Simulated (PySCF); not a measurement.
**AlH (SMILES [AlH]): revPBE/def2-TZVPPD**

Aim: the energy change on altering one bond length of AlH at revPBE/def2-TZVPPD, from 2 runs. Input form: a Python script.

The calculation is run with PySCF 2.14.0.

5 further runs of the same task are left out: 1 that didn't finish, 4 set aside as unsound or not needed. Runs told in other sessions of the task aren't counted.

**1. The structure to begin with**

The species is AlH (2 atoms), meant as a singlet with charge 0. SMILES: `[AlH]`. The shape comes from GFN2-xTB, which is rough for such elements, and wasn't checked as a minimum.

Bond lengths: Al1–H2 1.613 Å.

**2. The energy at revPBE/def2-TZVPPD**

mol.xyz

```xyz
2

Al     0.000000     0.000000     0.000000
H      0.000000     0.000000     1.613470
```

run.py

```python
from pyscf import gto, dft

system = gto.M(
    atom='mol.xyz',
    charge=0,
    max_memory=1860,
    basis='def2-tzvppd',
    spin=0,
    verbose=3,
)

ks = dft.RKS(system, xc='revpbe')
ks.conv_tol = 1e-10
ks.grids.level = 5
ks.kernel()
if not ks.converged:
    ks = ks.newton().run(ks.mo_coeff, ks.mo_occ)

e_final = ks.e_tot
print(f'total energy: {e_final:.8f} hartree')
```

On the command line:

```bash
$ OMP_NUM_THREADS=1 python run.py
```

Output:

```text
converged SCF energy = -242.927128458679
total energy: -242.92712846 hartree
```

Wall time 2.1 s (1 thread of Arm Neoverse V2, shared host); peak memory 0.29 GiB.

**3. The distorted shape, same level**

job.py

```python
from pyscf import gto, dft

molecule = gto.M(
    atom=[
    ('Al', (0.000000, 0.000000, -0.806730)),
    ('H', (0.000000, 0.000000, 1.613470)),
],
    verbose=4,
    basis='def2-tzvppd',
    max_memory=1860,
)

mf = dft.RKS(molecule)
mf.xc = 'revpbe'
mf.grids.level = 5
mf.conv_tol = 1e-10
mf.kernel()
if not mf.converged:
    mf = mf.newton().run(mf.mo_coeff, mf.mo_occ)

energy = mf.e_tot
print(f'total energy: {energy:.8f} hartree')
```

On the command line:

```bash
$ OMP_NUM_THREADS=1 python job.py
```

Output:

```text
PySCF version 2.14.0

[INPUT] num. atoms = 2
[INPUT] num. electrons = 14
[INPUT] charge = 0
[INPUT] spin (= nelec alpha-beta = 2S) = 0
[INPUT] symmetry False subgroup None
[INPUT] Mole.unit = angstrom
[INPUT] Symbol           X                Y                Z      unit          X                Y                Z       unit  Magmom
[INPUT]  1 Al     0.000000000000   0.000000000000  -0.806730000000 AA    0.000000000000   0.000000000000  -1.524498756470 Bohr   0.0
[INPUT]  2 H      0.000000000000   0.000000000000   1.613470000000 AA    0.000000000000   0.000000000000   3.049016410202 Bohr   0.0

nuclear repulsion = 2.84245258324105
number of shells = 23
number of NR pGTOs = 88
number of NR cGTOs = 65
basis = def2-tzvppd
ecp = {}

[... 55 lines left out ...]
converged SCF energy = -242.889073301634
total energy: -242.88907330 hartree
```

Run time: 2.4 s. Hardware: 1 thread of Arm Neoverse V2, shared host; peak memory 0.29 GiB.

**4. What came out**

Level: revPBE/def2-TZVPPD.

| quantity | value |
| --- | --- |
| first shape: total energy | -242.92713 Eh |
| first shape: dipole moment | 0.05 D |
| first shape: HOMO energy | -4.87 eV |
| first shape: LUMO energy | -2.48 eV |
| first shape: HOMO–LUMO gap | 2.38 eV |
| distorted shape: total energy | -242.88907 Eh |
| distorted shape: dipole moment | 3.05 D |
| distorted shape: HOMO energy | -4.77 eV |
| distorted shape: LUMO energy | -2.92 eV |
| distorted shape: HOMO–LUMO gap | 1.85 eV |
| energy change with the Al1–H2 bond stretched from 1.613 to 2.420 Å | 1.036 eV |

In words: One bond (distorted shape) is far stretched, which a spin-restricted single reference describes badly; a broken-symmetry solution may lie lower. With the Al1–H2 bond stretched from 1.613 to 2.420 Å the energy rises by 1.04 eV (100 kJ/mol). The first shape isn't relaxed at this level, so the change isn't measured from a minimum. A restricted reference can't describe the breaking bond well at this length.
